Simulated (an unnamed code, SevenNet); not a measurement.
PdS (P4₂/m, No. 84): properties by level of theory

| level (code) | lattice constant a (Å) | c axis length (Å) |
|---|---|---|
| SevenNet-l3i5 (SevenNet) | (withheld) | 6.684 |
| LDA (unnamed code) | (withheld) | 6.531 |
| PBE (unnamed code) | 6.511 | 6.669 |
| PBEsol (unnamed code) | 6.404 | 6.579 |

Some entries are withheld; supply them.


- SevenNet-l3i5 (SevenNet), lattice constant a (Å): 6.525
- LDA (unnamed code), lattice constant a (Å): 6.350

The unnamed code's density-functional and Hartree–Fock values are scalar-relativistic unless marked +SOC, with PAW data made under PBE.
